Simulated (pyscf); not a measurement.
9 silicon, germanium or tin steps of one kind (atom transfer, radical): barrier in kJ/mol, from the separated reactants or the lowest minimum found. PySCF, gas phase, ωB97X-D3(BJ)/def2-SVP geometries. Functionals in def2-TZVP; the last column is ωB97M-D3(BJ)/def2-TZVP. Rows were drawn at random from the steps of this kind and element class whose saddle was verified and whose references are stable.

```
step                                                                                                                                            PBE  B3LYP-D3(BJ)  M06-2X  ωB97M-D3(BJ)
--------------------------------------------------------------------------------------------------------------------------------------------  -----  ------------  ------  ------------
`[NH2][SiH2]` [doublet] + `[ClH]` → `[NH2][SiH2][Cl]` + `[H]` [doublet]                                                                         ___          39.0    53.8          54.8
`[F][Si]([F])[O][Si]([F])([F])[F]` [doublet] + `[F][C]([F])([F])[F]` → `[F][Si]([F])([F])[O][Si]([F])([F])[F]` + `[F][C]([F])[F]` [doublet]    86.9         106.6   139.4         130.9
`[Cl][GeH]([Cl])[Cl]` + `[H]` [doublet] -> `[ClH]` + `[Cl][GeH][Cl]` [doublet]                                                                 12.3          22.0    55.2          53.2
`[F][CH]([F])[O][Si]([F])([F])[F]` + `[H]` [doublet] → `[F][CH][O][Si]([F])([F])[F]` [doublet] + `[FH]`                                        98.7         115.1   158.6         151.2
`[NH2][Si]([Cl])[Cl]` [doublet] + `[ClH]` -> `[NH2][Si]([Cl])([Cl])[Cl]` + `[H]` [doublet]                                                     35.2          47.3    62.3          60.1
`[O]1[SiH][O][SiH2][O][SiH2]1` [doublet] + `[F][CH2][F]` -> `[F][SiH]1[O][SiH2][O][SiH2][O]1` + `[CH2][F]` [doublet]                            ___          84.1   109.5         103.0
`[SiH2][O][SiH3]` [doublet] + `[F][C]([F])([F])[F]` -> `[F][SiH2][O][SiH3]` + `[F][C]([F])[F]` [doublet]                                       96.3         116.2   149.5         140.7
`[SiH3][O][SiH][O][SiH3]` [doublet] + `[F][CH2][F]` -> `[F][SiH]([O][SiH3])[O][SiH3]` + `[CH2][F]` [doublet]                                  126.8         147.3   176.9         181.3
`[F][C]([F])([O][Si]([F])([F])[F])[Si]([F])([F])[F]` + `[H]` [doublet] -> `[F][C]([O][Si]([F])([F])[F])[Si]([F])([F])[F]` [doublet] + `[FH]`   86.2          99.0   143.9         136.7
```

Q: Fill in the missing entries.

A: 
- `[NH2][SiH2]` [doublet] + `[ClH]` → `[NH2][SiH2][Cl]` + `[H]` [doublet], PBE: 25.5
- `[O]1[SiH][O][SiH2][O][SiH2]1` [doublet] + `[F][CH2][F]` -> `[F][SiH]1[O][SiH2][O][SiH2][O]1` + `[CH2][F]` [doublet], PBE: 72.1

Differences from the last column (kJ/mol): PBE: mean -41.3, median -44.0, mean size 41.3, lower in 9 of 9; B3LYP-D3(BJ): mean -26.1, median -24.5, mean size 26.1, lower in 9 of 9; M06-2X: mean +4.1, median +6.5, mean size 5.3, lower in 2 of 9. PBE is closest for row 5 (24.9 kJ/mol apart) and farthest for row 8 (54.5 kJ/mol). PBE, r²SCAN and M06-2X carry no added dispersion term. The last column is a level with limits of its own. Each barrier is that of the saddle found. Elements up to Kr have no core potential and no relativistic terms here.
